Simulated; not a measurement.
Cubic perovskite KTaO3, treated with HSE06 (PAW).

The run printed, among other lines:

```
WARN output.stress: scf.exx.energy_threshold = 1e-6 eV is looser than the 5e-8 eV advised for a stress under a hybrid functional (1e-8 eV for each atom of the …
Crystal: 5 atoms, lattice volume = 63.879 Å³
Basis set: ecut = 460 eV, 1365 PW (Γ), exchange–correlation on 60×60×60 points (8 copies of the dense FFT grid, shifted against one another)
Bands: 25, of which v1, the nominal top of the filled ones, is band 20 counted from 1 (19 counted from 0)
Symmetry: 48 space group operations
Space group: Pm-3m (ITA 221), of the structure as read, at distance tolerance 4.0e-5 Å
k-points: 20 of 216
SCF iter   1: F=—  HF=-13178.228219 eV  |F-HF|=—  |Δ(HF+E_count)|=         —  Δρ=3.64e-3  dr2=1.04e-2
SCF iter   2: F=—  HF=-13178.227904 eV  |F-HF|=—  |Δ(HF+E_count)|=   3.14e-4  Δρ=3.46e-3  dr2=7.01e-3
  ...
Crystal: 5 atoms, lattice volume = 63.879 Å³
Initial density: handed on by an earlier stage of this run
Crystal: 5 atoms, lattice volume = 63.879 Å³
SCF iter   5: F=—  HF=-13179.122626 eV  |F-HF|=—  |Δ(HF+E_count)|=   9.19e-9  Δρ=1.98e-6  dr2=2.70e-9
SCF iter   6: F=-13179.122626 eV  HF=-13179.122626 eV  |F-HF|=1.82e-12  |Δ(HF+E_count)|=  7.59e-10  Δρ=1.09e-7  dr2=1.31e-11
SCF 3 converged in 6 iterations: F = -13179.122626 eV  dr2 = 1.31e-11
Free energy (F): -13179.122626 eV
Internal energy: -13179.122626 eV  (E = F + TS)
E sigma→0 (E₀):  -13179.122626 eV
Fermi energy:    9.390131 eV
--- Forces (eV/Å), atoms counted from 1 ---
  atom   1  K     -0.00000000    -0.00000000     0.00000000
  atom   2  Ta     0.00000000    -0.00000000    -0.00000000
  atom   3  O      0.00000000    -0.00000000     0.00000000
  atom   4  O      0.00000000     0.00000000     0.00000000
  atom   5  O      0.00000000     0.00000000     0.00000000
--- Stress (GPa, compression-positive) ---
       -1.758491      -0.000000       0.000000
       -0.000000      -1.758491       0.000000
        0.000000       0.000000      -1.758491
  P = ⅓ Tr σ = -1.7585 GPa (-17.585 kbar)
```

Problem. Write an input file that produces this run.

Solution. One answer among several that fit: 
Input:
```yaml
crystal:
  lattice:
    - [3.9974837567, 0.0, 0.0]
    - [0.0, 3.9974837567, 0.0]
    - [0.0, 0.0, 3.9974837567]
  atoms:
    - { symbol: K, position: [0.0, 0.0, 0.0] }
    - { symbol: Ta, position: [0.5, 0.5, 0.5] }
    - { symbol: O, position: [0.5, 0.0, 0.5] }
    - { symbol: O, position: [0.0, 0.5, 0.5] }
    - { symbol: O, position: [0.5, 0.5, 0.0] }
basis:
  ecutwfc: 460
  ecutrho_ratio: 4
  xc_grid: 2
kpoints:
  mp_grid: { grid: [6, 6, 6] }
hamiltonian:
  xc: hse06
  dispersion: none
  pseudopotentials: { kind: paw }
scf:
  occupations: { method: fermi_dirac, width: 0.01 }
  convergence: { dr2_threshold: 0.0000000005 }
output:
  forces: true
  stress: true
  eigenvalues: true
```

The cell is one volume of an energy–volume scan, off the minimum.

The PAW data were made under PBE.

Note: this is a single point with no relaxation. The forces vanish by symmetry, so they do not rule out a lower, distorted structure.
